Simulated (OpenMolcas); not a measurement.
# [AlH4]− (SMILES [H][Al-]([H])([H])[H]), step by step

Aim: the energy (HF/STO-3G), then the energy (FCI/STO-3G) of [AlH4]−. 

The calculation is run with OpenMolcas 26.06.

### 1 The molecule

The species is [AlH4]− (5 atoms), meant as a singlet with charge -1. As SMILES, `[H][Al-]([H])([H])[H]`. The Al1–H3 distance was set to 2.850 Å, away from the relaxed value. At this shape a bond of the SMILES string is far longer than usual.

Bond lengths: Al1–H2 1.627 Å, Al1–H4 1.628 Å, Al1–H5 1.628 Å. Angles: H2–Al1–H4 109.4°, H2–Al1–H5 109.6°, H4–Al1–H5 109.6°.

### 2 The energy at HF/STO-3G (run 1)

step1.input

```
* AlH4 Hartree-Fock

&GATEWAY
  BasLib = $CurrDir
  Coord
  5
  angstrom
  Al      -1.150062      -0.011640       0.414641
  H       -1.135752      -0.029880       2.041721
  H        1.530040       0.013000      -0.552880
  H       -1.922522       1.323560      -0.105489
  H       -1.916152      -1.337280      -0.139399
  Basis = STO-3G
  Group = NoSym

&SEWARD

&SCF
  Charge = -1
  PrOrbitals = 1 1
```

The basis set STO-3G is read from a file made from the Basis Set Exchange's data (not shown).

Launch:

```bash
$ export MOLCAS_MEM=1860
$ pymolcas step1.input > step1.log
```

Log:

```text
--- Start Module: gateway ---
[...]
--- Stop Module: gateway /rc=_RC_ALL_IS_WELL_ ---
--- Start Module: seward ---
[...]
      Basis functions           13
--- Stop Module: seward /rc=_RC_ALL_IS_WELL_ ---
--- Start Module: scf ---
[...]
       Convergence after  11 Iterations
[...]
::    Total SCF energy                               -240.9474550101
[...]
      Total spin, S                                     0.0000000000
[...]
      Total electronic charge=   18.000000
      Total            charge=   -1.000000
[...]
      Dipole Moment (debye):
      Origin of the operator (angstrom)=   -1.1125   -0.0111    0.4012
                   X= -5.2314E+00               Y= -5.9157E-02               Z=  1.8831E+00           Total=  5.5603E+00
      Center of Charge (angstrom)
[...]
--- Stop Module: scf /rc=_RC_ALL_IS_WELL_ ---
[...]
```

Wall time 1.3 s (1 thread of Arm Neoverse V2, shared host); peak memory 0.37 GiB.

### 3 The energy at FCI/STO-3G (run 2)

step2.inp

```
&GATEWAY
 BasLib
 $CurrDir
 Coord
 5
 angstrom
 Al      -1.150062      -0.011640       0.414641
 H       -1.135752      -0.029880       2.041721
 H        1.530040       0.013000      -0.552880
 H       -1.922522       1.323560      -0.105489
 H       -1.916152      -1.337280      -0.139399
 Basis
 STO-3G
 Group
 NoSym

&SEWARD

&RASSCF
 FileOrb
 $CurrDir/step1.ScfOrb
 Spin
 1
 Nactel
 8 0 0
 Inactive
 5
 Ras2
 8
 CIRoot
 3 3 1
 OrbListing
 Nothing
 OrbAppear
 Compact
 CIOnly
```

The basis set STO-3G is read from a file made from the Basis Set Exchange's data (not shown).

Launch:

```bash
$ export MOLCAS_MEM=1860
$ pymolcas step2.inp > step2.log
```

Log:

```text
--- Start Module: gateway ---
[...]
--- Stop Module: gateway /rc=_RC_ALL_IS_WELL_ ---
--- Start Module: seward ---
[...]
      Basis functions           13
--- Stop Module: seward /rc=_RC_ALL_IS_WELL_ ---
--- Start Module: rasscf ---
[...]
      Number of active orbitals                  8
[...]
      Spin quantum number                      0.0
[...]
      Active orbitals                            8
[...]
      Number of CSFs                          1764
[...]
      Number of root(s) required                 3
[...]
      printout of CI-coefficients larger than  0.05 for root  1
      energy=    -241.032832
      conf/sym  11111111     Coeff  Weight
             1  22220000  -0.91810 0.84290
             2  222ud000   0.22677 0.05142
            18  22202000   0.24813 0.06157
            63  22020020   0.05216 0.00272
            82  u2d20ud0   0.05331 0.00284
            97  20220002   0.05166 0.00267
[...]
      Natural orbitals and occupation numbers for root  1
      sym 1:   1.979960   1.971102   1.971125   1.838616   0.168886   0.028754   0.020785   0.020772
      Natural orbitals and occupation numbers for root  2
      sym 1:   1.978623   1.965856   1.965881   0.155261   1.861325   0.026263   0.023406   0.023385
      Natural orbitals and occupation numbers for root  3
      sym 1:   1.985553   1.973524   1.020126   1.925155   0.989449   0.058667   0.021991   0.025536
      ************************************************************************************************************************
      *                                                    Final results                                                     *
[...]
::    RASSCF root number  1 Total energy:   -241.03283240
::    RASSCF root number  2 Total energy:   -240.86701022
::    RASSCF root number  3 Total energy:   -240.69885394
[...]
      Total electronic charge=   18.000000
      Total            charge=   -1.000000
[...]
      Dipole Moment (debye):
      Origin of the operator (angstrom)=   -1.1125   -0.0111    0.4012
                   X= -7.1254E+00               Y=  1.6800E+00               Z=  3.3358E+00           Total=  8.0449E+00
      Center of Charge (angstrom)
[...]
--- Stop Module: rasscf /rc=_RC_ALL_IS_WELL_ ---
[...]
```

It took 1.6 s on 1 thread of Arm Neoverse V2, shared host; peak memory 0.37 GiB.

The roots found:

```csv
excited state,energy (eV)
1,4.512
2,9.088
```

### 4 Outcome

| quantity | value |
| --- | --- |
| run 1, HF/STO-3G: total energy | -240.94746 Eh |
| run 1, HF/STO-3G: HOMO energy | 3.28 eV |
| run 1, HF/STO-3G: LUMO energy | 13.30 eV |
| run 1, HF/STO-3G: HOMO–LUMO gap (to an unbound level, set by the basis) | 10.03 eV |
| run 2, FCI/STO-3G: total energy | -241.03283 Eh |
| run 2, FCI/STO-3G: lowest excitation energy within this active space | 4.51 eV |

The HOMO (run 1, HF/STO-3G) lies at positive energy, 3.28 eV: the electron is unbound at this level or held by a compact basis; values depend on the basis. Excitation energies in a minimal basis are rough. Mulliken charges (run 2, FCI/STO-3G) run from -0.37 on H3 to +0.47 on Al1.
